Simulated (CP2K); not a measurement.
# CH4N (SMILES [CH2]N): UPBE0/def2-TZVP

What is the vertical ionisation energy of CH4N at UPBE0/def2-TZVP? 

The results are computed with CP2K 2026.2.

1 further run of the same task is left out (set aside as unsound or not needed).

### 1 Starting point

CH4N: 6 atoms, total charge 0, spin state doublet. As SMILES, `[CH2]N`. The coordinates come from a PBE0-D4/def2-TZVP relaxation. This is one conformer, not always the lowest.

Bond lengths: C1–N2 1.386 Å, C1–H3 1.082 Å, C1–H4 1.082 Å, N2–H5 1.008 Å, N2–H6 1.008 Å. Angles: C1–N2–H5 115.5°, C1–N2–H6 115.5°, N2–C1–H3 116.9°, N2–C1–H4 116.8°, H5–N2–H6 111.4°, H3–C1–H4 118.6°.

### 2 A single-point energy at UPBE0/def2-TZVP

File molecule.inp:

```
&GLOBAL
   PROJECT_NAME molecule
   RUN_TYPE ENERGY
   PRINT_LEVEL MEDIUM
&END

&FORCE_EVAL
   METHOD Quickstep
   &DFT
      BASIS_SET_FILE_NAME ./def2_tzvp.basis
      POTENTIAL_FILE_NAME POTENTIAL
      MULTIPLICITY 2
      SPIN_POLARIZED T
      ! Quickstep
      &QS
         METHOD GAPW
         EPS_DEFAULT 1.0E-10
      &END
      ! plane-wave cutoff in Ry
      &MGRID
         CUTOFF 280
         REL_CUTOFF 50
         NGRIDS 4
      &END
      ! no periodic images
      &POISSON
         PERIODIC NONE
         POISSON_SOLVER MULTIPOLE
      &END
      ! SCF settings
      &SCF
         SCF_GUESS ATOMIC
         EPS_SCF 1.0E-06
         MAX_SCF 40
         &OT
            MINIMIZER DIIS
            PRECONDITIONER FULL_ALL
         &END
         &OUTER_SCF
            EPS_SCF 1.0E-06
            MAX_SCF 8
         &END
      &END
      &XC
         &XC_FUNCTIONAL
            &HYB_GGA_XC_PBEH
            &END
         &END
         &HF
            FRACTION 0.25
            &SCREENING
               EPS_SCHWARZ 1.0E-10
            &END
            &MEMORY
               MAX_MEMORY 1050
            &END
         &END
      &END
      &PRINT
         &MOMENTS
            PERIODIC F
            REFERENCE COM
            MAX_MOMENT 1
         &END
         &MO_CUBES
            NLUMO 5
            NHOMO -1
            WRITE_CUBE F
         &END
         &LOWDIN ON
         &END
         &HIRSHFELD OFF
         &END
      &END
   &END
   ! atoms, cell and kinds
   &SUBSYS
      &CELL
         ABC 9.5 9.8 8
         PERIODIC NONE
      &END
      &COORD
         SCALED T
         C    0.47080526   0.44437755   0.48140000
         N    0.54325789   0.55823469   0.53758750
         H    0.36916316   0.42482653   0.53740000
         H    0.53344737   0.35851020   0.44037500
         H    0.63083684   0.58213265   0.47277500
         H    0.48379474   0.64148980   0.55962500
      &END
      &KIND C
         BASIS_SET def2-TZVP
         POTENTIAL ALL
         LEBEDEV_GRID 194
         RADIAL_GRID 100
      &END
      &KIND N
         BASIS_SET def2-TZVP
         POTENTIAL ALL
         LEBEDEV_GRID 194
         RADIAL_GRID 100
      &END
      &KIND H
         BASIS_SET def2-TZVP
         POTENTIAL ALL
         LEBEDEV_GRID 194
         RADIAL_GRID 100
      &END
   &END
&END
```

Launch:

```bash
$ OMP_NUM_THREADS=1 cp2k.psmp -i molecule.inp > molecule.out 2>&1
```

What it wrote, cut to the lines that bear on the results:

```text
CP2K| version string:                                       CP2K version 2026.2
[...]
 GLOBAL| Method name                                                        CP2K
[...]
 GLOBAL| Run type                                                         ENERGY
[...]
 DFT| Spin unrestricted (spin-polarized) Kohn-Sham calculation               UKS
 DFT| Multiplicity                                                             2
[...]
 DFT| Charge                                                                   0
[...]
 FUNCTIONAL| HYB_GGA_XC_PBEH:
[...]
 QS| Method:                                                                GAPW
[...]
 QS| Density cutoff [a.u.]:                                                140.0
[...]
 QS| Relative density cutoff [a.u.]:                                        25.0
[...]
                             - Atoms:                                          6
[...]
                             - Spherical basis functions:                     86
[...]
 Number of electrons:                                                          9
[...]
     1 OT DIIS     0.15E+00    5.8     0.12420143       -89.1667734063 -8.92E+01
[...]
     4 OT DIIS     0.15E+00    2.2     0.00000082       -95.1245557576 -9.61E-10
  *** SCF run converged in     4 steps ***
[...]
  Overlap energy of the core charge distribution:               0.00000274331611
  Self energy of the core charge distribution:                -82.55421919771338
  Core Hamiltonian energy:                                    -12.55884965052080
  Hartree energy:                                              30.30786657121698
  Exchange-correlation energy:                                 -4.51747295222740
  Hartree-Fock Exchange energy:                                -3.29982294661391
[...]
                     Mulliken Population Analysis
 #  Atom  Element  Kind  Atomic population (alpha,beta) Net charge  Spin moment
       1     C        1         3.592296     2.695355    -0.287651     0.896941
       2     N        2         3.806743     3.632710    -0.439453     0.174033
       3     H        3         0.419895     0.453814     0.126291    -0.033919
       4     H        3         0.420354     0.454360     0.125287    -0.034006
       5     H        3         0.380352     0.381852     0.237796    -0.001500
       6     H        3         0.380360     0.381909     0.237731    -0.001548
 # Total charge and spin        9.000000     8.000000    -0.000000     1.000000
[...]
  Dipole moment [Debye]
    X=  0.3792020E+00 Y=  0.1125749E+01 Z= -0.1793473E+00  Total=      1.2013618
[...]
 WARNING : did not converge in ot_eigensolver
 number of iterations          299  exceeded maximum
 current gradient / target gradient   1.1352286858552017E-003  /    1.0000000000000001E-005
[...]
 WARNING : did not converge in ot_eigensolver
 number of iterations          299  exceeded maximum
 current gradient / target gradient   1.1094495004216561E-003  /    1.0000000000000001E-005
[...]
 HOMO - LUMO gap [eV] :    8.430978
 ENERGY| Total FORCE_EVAL ( QS ) energy [hartree]            -95.124555757644856
[...]
```

It took 1.7 min on 1 thread of Intel Xeon Platinum 8488C (Sapphire Rapids), shared host; peak memory 0.63 GiB.

### 3 The singlet cation, same level

File run.inp:

```
&GLOBAL
   PROJECT_NAME run
   RUN_TYPE ENERGY
   PRINT_LEVEL MEDIUM
&END

&FORCE_EVAL
   METHOD QS
   &DFT
      BASIS_SET_FILE_NAME ./def2_tzvp.basis
      POTENTIAL_FILE_NAME POTENTIAL
      CHARGE 1
      # Quickstep
      &QS
         METHOD GAPW
         EPS_DEFAULT 1.0E-10
      &END
      &MGRID
         CUTOFF 280
         REL_CUTOFF 50
         NGRIDS 4
      &END
      # no periodic images
      &POISSON
         PERIODIC NONE
         POISSON_SOLVER MULTIPOLE
      &END
      &SCF
         SCF_GUESS ATOMIC
         EPS_SCF 1.0E-07
         MAX_SCF 150
         ADDED_MOS 10
         &DIAGONALIZATION
            ALGORITHM STANDARD
         &END
         &MIXING
            METHOD DIRECT_P_MIXING
            ALPHA 0.4
         &END
      &END
      # functional
      &XC
         &XC_FUNCTIONAL
            &HYB_GGA_XC_PBEH
            &END
         &END
         &HF
            FRACTION 0.25
            &SCREENING
               EPS_SCHWARZ 1.0E-10
            &END
            &MEMORY
               MAX_MEMORY 1050
            &END
         &END
      &END
      # extra output
      &PRINT
         &MOMENTS
            PERIODIC F
            REFERENCE COM
            MAX_MOMENT 1
         &END
         &MO ON
            ENERGIES T
            OCCUPATION_NUMBERS T
            NDIGITS 6
            &EACH
               QS_SCF 0
            &END
            ADD_LAST NUMERIC
         &END
         &LOWDIN ON
         &END
         &HIRSHFELD OFF
         &END
         &MO_MOLDEN ON
            NDIGITS 8
         &END
      &END
   &END
   &SUBSYS
      # vacuum box
      &CELL
         ABC 9.5 9.8 8
         PERIODIC NONE
      &END
      &COORD
         SCALED T
         C    0.47080526   0.44437755   0.48140000
         N    0.54325789   0.55823469   0.53758750
         H    0.36916316   0.42482653   0.53740000
         H    0.53344737   0.35851020   0.44037500
         H    0.63083684   0.58213265   0.47277500
         H    0.48379474   0.64148980   0.55962500
      &END
      &KIND C
         BASIS_SET def2-TZVP
         POTENTIAL ALL
         LEBEDEV_GRID 194
         RADIAL_GRID 100
      &END
      &KIND N
         BASIS_SET def2-TZVP
         POTENTIAL ALL
         LEBEDEV_GRID 194
         RADIAL_GRID 100
      &END
      &KIND H
         BASIS_SET def2-TZVP
         POTENTIAL ALL
         LEBEDEV_GRID 194
         RADIAL_GRID 100
      &END
   &END
&END
```

Launch:

```bash
$ OMP_NUM_THREADS=1 cp2k.psmp run.inp > run.out
```

What it wrote, cut to the lines that bear on the results:

```text
CP2K| version string:                                       CP2K version 2026.2
[...]
 GLOBAL| Method name                                                        CP2K
[...]
 GLOBAL| Run type                                                         ENERGY
[...]
 DFT| Spin restricted Kohn-Sham (RKS) calculation                            RKS
 DFT| Multiplicity                                                             1
[...]
 DFT| Charge                                                                   1
[...]
 FUNCTIONAL| HYB_GGA_XC_PBEH:
[...]
 QS| Method:                                                                GAPW
[...]
 QS| Density cutoff [a.u.]:                                                140.0
[...]
 QS| Relative density cutoff [a.u.]:                                        25.0
[...]
                             - Atoms:                                          6
[...]
                             - Spherical basis functions:                     86
[...]
 Number of electrons:                                                         16
[...]
     1 P_Mix/Diag. 0.40E+00    5.6     0.24242568       -91.6219859668 -9.16E+01
[...]
    15 DIIS/Diag.  0.32E-06    1.2     0.00000005       -94.8636617435  1.14E-13
  *** SCF run converged in    15 steps ***
[...]
  Overlap energy of the core charge distribution:               0.00000274331611
  Self energy of the core charge distribution:                -82.55421919771338
  Core Hamiltonian energy:                                    -13.07076413329374
  Hartree energy:                                              30.78000590467640
  Exchange-correlation energy:                                 -4.25435599207420
  Hartree-Fock Exchange energy:                                -3.21647379722015
[...]
  Dipole moment [Debye]
    X= -0.2687879E+00 Y=  0.1903884E+00 Z= -0.7017625E+00  Total=      0.7752195
 ENERGY| Total FORCE_EVAL ( QS ) energy [hartree]            -94.863661743471368
[...]
```

Wall time 24 s (1 thread of Intel Xeon Platinum 8488C (Sapphire Rapids), shared host); peak memory 0.54 GiB.

### 4 Summary of results

At UPBE0/def2-TZVP:

| quantity | value |
| --- | --- |
| doublet CH4N: total energy | -95.12456 Eh |
| doublet CH4N: dipole moment | 1.20 D |
| doublet CH4N: HOMO energy (highest over α and β) | -4.36 eV |
| doublet CH4N: LUMO energy (lowest over α and β) | -0.04 eV |
| doublet CH4N: ⟨S²⟩ | 0.754 |
| singlet cation: total energy | -94.86366 Eh |
| singlet cation: HOMO energy | -17.76 eV |
| singlet cation: LUMO energy | -9.78 eV |
| singlet cation: HOMO–LUMO gap | 7.97 eV |
| vertical ionisation energy (to the singlet cation) | 7.099 eV |

What this shows: Removing an electron at fixed nuclei costs 7.10 eV (685 kJ/mol). 
